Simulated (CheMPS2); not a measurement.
# [NO2]− (SMILES O=N[O-]): DMRG/STO-3G, part 2 of 2

CheMPS2 1.8.12.

## (3) The distorted shape: a single-point energy at DMRG/STO-3G

The input, integrals.py:

```python
from pyscf import ao2mo, cc, dft, gto, mcscf, mp, scf
from pyscf.tools import fcidump

geom = "mol.xyz"
mol = gto.M(
    atom=geom,
    basis="sto-3g",
    charge=-1,
    verbose=3,
    max_memory=2000,
)
print("nao: %d" % (mol.nao))
mf = scf.RHF(mol)
mf.conv_tol = 1e-10
mf.max_cycle = 200
mf.kernel()
if not mf.converged:
    mf = mf.newton().run(mf.mo_coeff, mf.mo_occ)
print("SCF energy: %.10f" % (mf.e_tot))
# single-reference ladder for comparison
ref = mf
pt = mp.MP2(ref, frozen=3).run()
mycc = cc.CCSD(ref, frozen=3)
mycc.max_cycle = 150
mycc.kernel()
print(f"E(MP2): {pt.e_tot:.10f}")
if mycc.converged:
    print(f"E(CCSD): {mycc.e_tot:.10f}")
    print(f"E(CCSD(T)): {mycc.e_tot + mycc.ccsd_t():.10f}")
    print(f"T1 diagnostic: {mycc.get_t1_diagnostic():.4f}")
# a few density functionals on the same geometry and basis
ks = dft.RKS(mol, xc="tpss").set(conv_tol=1e-9, verbose=3).run()
if ks.converged:
    print(f"E(TPSS): {ks.e_tot:.8f}")
ks = dft.RKS(mol, xc="pbe0").set(conv_tol=1e-9, verbose=3).run()
if ks.converged:
    print(f"E(PBE0): {ks.e_tot:.8f}")
ks = dft.RKS(mol, xc="bhandhlyp").set(conv_tol=1e-9, verbose=3).run()
if ks.converged:
    print("E(BHLYP): %.8f" % (ks.e_tot))
# FCIDUMP for the DMRG program
cas = mcscf.CASCI(mf, 12, 18)
h1, ecore = cas.get_h1eff()
fcidump.from_integrals("FCIDUMP", h1, cas.get_h2eff(), 12, 18, nuc=ecore, ms=0)
# FCI check
ci = mcscf.CASCI(mf, 12, (9, 9))
ci.fix_spin_(ss=0)
ci.fcisolver.conv_tol = 1e-10
ci.fcisolver.max_cycle = 200
ci.kernel()
print("exact diagonalisation: %.10f" % (ci.e_tot))
```

The input, dmrg.input:

```
FCIDUMP = FCIDUMP
GROUP = 0
MULTIPLICITY = 1
NELECTRONS = 18
IRREP = 0
EXCITATION = 0
SWEEP_STATES = 12, 25, 50, 100, 100
SWEEP_ENERGY_CONV = 1e-04, 1e-04, 1e-04, 1e-04, 1e-06
SWEEP_MAX_SWEEPS = 4, 3, 3, 3, 6
SWEEP_NOISE_PREFAC = 0.5, 0.05, 0.05, 0.005, 0.0
SWEEP_DVDSON_RTOL = 1e-04, 1e-04, 1e-04, 1e-04, 1e-05
NOCC = 0
NACT = 12
NVIR = 0
MOLCAS_FIEDLER = FALSE
PRINT_CORR = TRUE
TMP_FOLDER = .
```

Run with:

```console
$ python integrals.py && chemps2 --file=dmrg.input
```

The program printed:

```text
$ python integrals.py
nao: 15
converged SCF energy = -200.914378112576
SCF energy: -200.9143781126
E(RMP2) = -201.039626322772  E_corr = -0.125248210196428
E(SCS-RMP2) = -201.045721447774  E_corr = -0.131343335198139
CCSD not converged
E(CCSD) = -201.0717660219171  E_corr = -0.1573879093413527
E(MP2): -201.0396263228
SCF not converged.
SCF energy = -199.439242652642
converged SCF energy = -201.77833388951
E(PBE0): -201.77833389
converged SCF energy = -201.798955841514
E(BHLYP): -201.79895584
CASCI E = -201.246595322944  E(CI) = -66.2624505686212  S^2 = 0.0000000
exact diagonalisation: -201.2465953229

$ chemps2 --file=dmrg.input

Running chemps2 version 1.8.12 () with the following options:

   FCIDUMP            = FCIDUMP
   GROUP              = c1
   MULTIPLICITY       = 1
   NELECTRONS         = 18
   IRREP              = A
   EXCITATION         = 0
   SWEEP_STATES       = [ 12 ; 25 ; 50 ; 100 ; 100 ]
   SWEEP_ENERGY_CONV  = [ 0.0001 ; 0.0001 ; 0.0001 ; 0.0001 ; 1e-06 ]
   SWEEP_MAX_SWEEPS   = [ 4 ; 3 ; 3 ; 3 ; 6 ]
   SWEEP_NOISE_PREFAC = [ 0.5 ; 0.05 ; 0.05 ; 0.005 ; 0 ]
   SWEEP_DVDSON_RTOL  = [ 0.0001 ; 0.0001 ; 0.0001 ; 0.0001 ; 1e-05 ]
   NOCC               = [ 0 ]
   NACT               = [ 12 ]
   NVIR               = [ 0 ]
   MOLCAS_2RDM        =
   MOLCAS_3RDM        =
   MOLCAS_F4RDM       =
   MOLCAS_FOCK        =
   MOLCAS_FIEDLER     = FALSE
   MOLCAS_MPS         = FALSE
   MOLCAS_STATE_AVG   = FALSE
   PRINT_CORR         = TRUE
   TMP_FOLDER         = .

CheMPS2::Hamiltonian : Reading FCIDUMP file FCIDUMP
CheMPS2::Hamiltonian : Finished reading FCIDUMP file FCIDUMP

   CheMPS2: a spin-adapted implementation of DMRG for ab initio quantum chemistry

   Stats: nIt(DAVIDSON) = 12
Energy at sites (10, 11) is -200.296307434447
   Stats: nIt(DAVIDSON) = 13
Energy at sites (9, 10) is -200.952419404927
   Stats: nIt(DAVIDSON) = 11
Energy at sites (8, 9) is -201.013740946401
   Stats: nIt(DAVIDSON) = 9
Energy at sites (7, 8) is -201.016706054047
   Stats: nIt(DAVIDSON) = 7
Energy at sites (6, 7) is -201.033779650871
   Stats: nIt(DAVIDSON) = 7
Energy at sites (5, 6) is -201.038196134474
   Stats: nIt(DAVIDSON) = 6
Energy at sites (4, 5) is -201.036102045645
   Stats: nIt(DAVIDSON) = 5
Energy at sites (3, 4) is -201.039162888569
   Stats: nIt(DAVIDSON) = 6
Energy at sites (2, 3) is -201.042003578541
   Stats: nIt(DAVIDSON) = 2
Energy at sites (1, 2) is -201.042002970428
******************************************************************
***  Information on left sweep 0 of instruction 0:
***     Elapsed wall time        = 0.354701 seconds
***     Minimum energy           = -201.042003578541
***     Maximum discarded weight = 0
******************************************************************
   Stats: nIt(DAVIDSON) = 1
Energy at sites (0, 1) is -201.042002970428
   Stats: nIt(DAVIDSON) = 1
Energy at sites (1, 2) is -201.042002970428
   Stats: nIt(DAVIDSON) = 3
Energy at sites (2, 3) is -201.042003579573
   Stats: nIt(DAVIDSON) = 4
Energy at sites (3, 4) is -201.042043454252
   Stats: nIt(DAVIDSON) = 5
Energy at sites (4, 5) is -201.042939065678
   Stats: nIt(DAVIDSON) = 8
Energy at sites (5, 6) is -201.052764331464
   Stats: nIt(DAVIDSON) = 12
Energy at sites (6, 7) is -201.097333463971
   Stats: nIt(DAVIDSON) = 15
Energy at sites (7, 8) is -201.126842538968
   Stats: nIt(DAVIDSON) = 10
Energy at sites (8, 9) is -201.186745061726
   Stats: nIt(DAVIDSON) = 7
Energy at sites (9, 10) is -201.173750769464
******************************************************************
***  Information on right sweep 0 of instruction 0:
***     Elapsed wall time        = 0.278833 seconds
***     Minimum energy           = -201.186745061726
***     Maximum discarded weight = 0.00793017276795309
***     Energy difference with respect to previous leftright sweep = 201.173750769464
******************************************************************
[... 10 site updates ...]
******************************************************************
***  Information on left sweep 1 of instruction 0:
***     Elapsed wall time        = 0.130104 seconds
***     Minimum energy           = -201.189924073435
***     Maximum discarded weight = 0.00829402672461557
******************************************************************
[... 10 site updates ...]
******************************************************************
***  Information on right sweep 1 of instruction 0:
***     Elapsed wall time        = 0.125969 seconds
***     Minimum energy           = -201.201295340355
***     Maximum discarded weight = 0.00486858711422218
***     Energy difference with respect to previous leftright sweep = 0.0189673156990864
******************************************************************
[... 10 site updates ...]
[... 3 lines left out ...]
***     Minimum energy           = -201.201295340503
***     Maximum discarded weight = 0.00481950605875236
[... 5 lines left out ...]
***     Minimum energy           = -201.206758509249
***     Maximum discarded weight = 0.00433316317062036
[... 6 lines left out ...]
***     Minimum energy           = -201.206758507526
***     Maximum discarded weight = 0.00445327989417282
[... 5 lines left out ...]
***     Minimum energy           = -201.206985780857
***     Maximum discarded weight = 0.00373562192136007
[... 7 lines left out ...]
***     Maximum discarded weight during the last sweep     = 0.00373562192136007
[... 5 lines left out ...]
***     Minimum energy           = -201.222487383903
***     Maximum discarded weight = 1.58600839192859e-05
[... 5 lines left out ...]
***     Minimum energy           = -201.227988487915
***     Maximum discarded weight = 0.000712870089064015
[... 6 lines left out ...]
***     Minimum energy           = -201.227988486747
***     Maximum discarded weight = 0.000712823576976103
[... 5 lines left out ...]
***     Minimum energy           = -201.231423976828
***     Maximum discarded weight = 0.00145778768712248
[... 6 lines left out ...]
***     Minimum energy           = -201.23303259346
***     Maximum discarded weight = 0.00145804147837331
[... 5 lines left out ...]
***     Minimum energy           = -201.237353393385
***     Maximum discarded weight = 0.00128583993273648
[... 7 lines left out ...]
***     Maximum discarded weight during the last sweep     = 0.00128583993273648
[... 5 lines left out ...]
***     Minimum energy           = -201.245920713909
***     Maximum discarded weight = 1.07106684860644e-05
[... 5 lines left out ...]
***     Minimum energy           = -201.246246177465
***     Maximum discarded weight = 5.00787426057292e-05
[... 6 lines left out ...]
***     Minimum energy           = -201.246309167222
***     Maximum discarded weight = 5.41916833960378e-05
[... 5 lines left out ...]
***     Minimum energy           = -201.246342066995
***     Maximum discarded weight = 5.4283348128013e-05
[... 7 lines left out ...]
***     Maximum discarded weight during the last sweep     = 5.4283348128013e-05
[... 5 lines left out ...]
***     Minimum energy           = -201.246583059002
***     Maximum discarded weight = 2.08807696076654e-07
[... 5 lines left out ...]
***     Minimum energy           = -201.246590999719
***     Maximum discarded weight = 7.72946373236438e-07
[... 6 lines left out ...]
***     Minimum energy           = -201.24659320974
***     Maximum discarded weight = 7.90860914752014e-07
[... 5 lines left out ...]
***     Minimum energy           = -201.246593390061
***     Maximum discarded weight = 7.84721226240962e-07
[... 7 lines left out ...]
***     Maximum discarded weight during the last sweep     = 7.84721226240962e-07
[... 5 lines left out ...]
***     Minimum energy           = -201.246593397515
***     Maximum discarded weight = 7.90683547025047e-07
[... 5 lines left out ...]
***     Minimum energy           = -201.24659340001
***     Maximum discarded weight = 7.91737294008447e-07
[... 6 lines left out ...]
***     Minimum energy encountered during the last sweep   = -201.24659340001
***     Maximum discarded weight during the last sweep     = 7.91737294008447e-07
******************************************************************
********************************************
***  2-RDM and Correlations calculation  ***
********************************************
   N(N-1)                     = 306
   Double trace of DMRG 2-RDM = 306
   Econst + 0.5 * trace(2DM-A * Ham) = -201.246591016665
   NOON of irrep A = [ 1.99984269675204 , 1.99978376690415 , 1.99899189347683 , 1.99453833301075 , 1.96736767414445 , 1.96700220130443 , 1.96217712573099 , 1.58696301216893 , 1.19870978618935 , 0.833439434866243 , 0.452578155164053 , 0.0386059202877826 ].
   Single-orbital entropies (Hamiltonian index order is used!) = [ 0.0364348211999291 , 0.00800081060880283 , 0.0613055714897489 , 1.09128517697902 , 0.0433191783889786 , 0.171293687886485 , 0.318280729860849 , 0.561056440337396 , 1.23961406633505 , 1.22119755578483 , 1.18938348596311 , 0.177312207301334 ].
   Idistance(0) = 5.38258087434868
   Idistance(1) = 18.0692151540398
   Idistance(2) = 93.1864827640212
***************************************************
***  Timing information 2-RDM and Correlations  ***
***************************************************
***     Elapsed wall time        = 0.151297 seconds
***************************************************
--------------------------------------------------------
Spin correlation function = 4 * ( < S_i^z S_j^z > - < S_i^z > * < S_j^z > )
Hamiltonian index order is used!

   Columns 1 to 8

    0.004342   -0.000013   -0.000097   -0.000149   -0.000006   -0.000783   -0.001058   -0.000739
   -0.000013    0.000865   -0.000020   -0.000027   -0.000000   -0.000028   -0.000021   -0.000073
   -0.000097   -0.000020    0.008218   -0.000326   -0.000008   -0.000302   -0.000433   -0.000307
[... 8 lines of this table left out ...]
   -0.002176   -0.000032   -0.000047   -0.004787   -0.000143    0.001849   -0.013913   -0.001360

   Columns 9 to 12

    0.000188    0.000179    0.000313   -0.002176
   -0.000369    0.000141   -0.000423   -0.000032
   -0.003896    0.000802   -0.003585   -0.000047
[... 8 lines of this table left out ...]
   -0.000070   -0.004093   -0.000963    0.025736

--------------------------------------------------------
Spin-flip correlation function = < S_i^+ S_j^- > + < S_i^- S_j^+ >
Hamiltonian index order is used!

   Columns 1 to 8

    0.004342   -0.000013   -0.000097   -0.000149   -0.000006   -0.000783   -0.001058   -0.000739
   -0.000013    0.000865   -0.000020   -0.000027   -0.000000   -0.000028   -0.000021   -0.000073
   -0.000097   -0.000020    0.008218   -0.000326   -0.000008   -0.000302   -0.000433   -0.000307
[... 8 lines of this table left out ...]
   -0.002176   -0.000032   -0.000047   -0.004787   -0.000143    0.001849   -0.013913   -0.001360

   Columns 9 to 12

    0.000188    0.000179    0.000313   -0.002176
   -0.000369    0.000141   -0.000423   -0.000032
   -0.003896    0.000802   -0.003585   -0.000047
[... 8 lines of this table left out ...]
   -0.000070   -0.004093   -0.000963    0.025736

--------------------------------------------------------
Density correlation function = < n_i n_j > - < n_i > * < n_j >
Hamiltonian index order is used!

   Columns 1 to 8

    0.006942    0.000014    0.000072    0.000131    0.000003    0.001532    0.001047    0.001358
    0.000014    0.001021    0.000025   -0.000431   -0.000004    0.000032   -0.000003   -0.000035
    0.000072    0.000025    0.012153   -0.002922   -0.000025    0.000420    0.000031   -0.000377
[... 8 lines of this table left out ...]
   -0.007748   -0.000101   -0.005701   -0.005241   -0.000210   -0.013238   -0.028145   -0.014744

   Columns 9 to 12

   -0.001337   -0.000216   -0.001798   -0.007748
    0.000008   -0.000104   -0.000422   -0.000101
   -0.000378   -0.000293   -0.003006   -0.005701
[... 8 lines of this table left out ...]
    0.010450    0.001663    0.012134    0.050881

--------------------------------------------------------
Singlet diradical correlation function = < d_i,up d_j,down > + < d_i,down d_j,up > - < d_i,up > * < d_j,down > - < d_i,down > * < d_j,up >
Hamiltonian index order is used!

   Columns 1 to 8

   -0.000009    0.000014    0.000091    0.000071    0.000005    0.001150    0.001042    0.000799
    0.000014   -0.000000    0.000023   -0.000178   -0.000002    0.000030    0.000008    0.000027
    0.000091    0.000023   -0.000034   -0.001094   -0.000006    0.000378    0.000268    0.000080
[... 8 lines of this table left out ...]
    0.002538    0.000037    0.001554    0.002784    0.000150    0.004640    0.013690    0.003590

   Columns 9 to 12

   -0.000665    0.000039   -0.000481    0.002538
    0.000161   -0.000081    0.000239    0.000037
    0.002059   -0.000085    0.002249    0.001554
[... 8 lines of this table left out ...]
   -0.003972    0.003181   -0.001932   -0.000331

--------------------------------------------------------
Two-orbital mutual information = 0.5 * ( s1(i) + s1(j) - s2(i,j) ) * ( 1 - delta(i,j) )
Hamiltonian index order is used!

   Columns 1 to 8

    0           0.000087    0.000935    0.000295    0.000005    0.001868    0.001693    0.000950
    0.000087    0           0.000328    0.002541    0.000732    0.000023    0.000898    0.001341
    0.000935    0.000328    0           0.010975    0.001932    0.000493    0.004639    0.006986
[... 8 lines of this table left out ...]
    0.012455    0.000047    0.007662    0.003738    0.000295    0.015339    0.038893    0.007633

   Columns 9 to 12

    0.000467    0.000041    0.001210    0.012455
    0.000171    0.000064    0.002235    0.000047
    0.001633    0.000299    0.010052    0.007662
[... 8 lines of this table left out ...]
    0.003922    0.000878    0.008388    0

--------------------------------------------------------
```

Wall time 14 s (1 thread of Intel Xeon 6975P-C (Granite Rapids), shared host); peak memory 0.16 GiB.

## (4) Outcome

What follows sums up all 2 parts.

At DMRG/STO-3G, 3 core orbitals frozen:

| quantity | value |
| --- | --- |
| run 1, DMRG/STO-3G: total energy | -201.33182 Eh |
| run 1, DMRG/STO-3G: T1 diagnostic of the CCSD step | 0.021 |
| distorted shape: total energy | -201.24659 Eh |
| energy change with the N2–O3 bond stretched from 1.245 to 2.242 Å | 2.319 eV |

**Reading.** With the N2–O3 bond stretched from 1.245 to 2.242 Å the energy rises by 2.32 eV (224 kJ/mol). The first shape isn't relaxed at this level, so the change isn't measured from a minimum. The minimal basis adds a large error of its own. The T1 diagnostic (run 1, DMRG/STO-3G) of 0.021 is above the customary mark for such species, so a single reference may not serve.
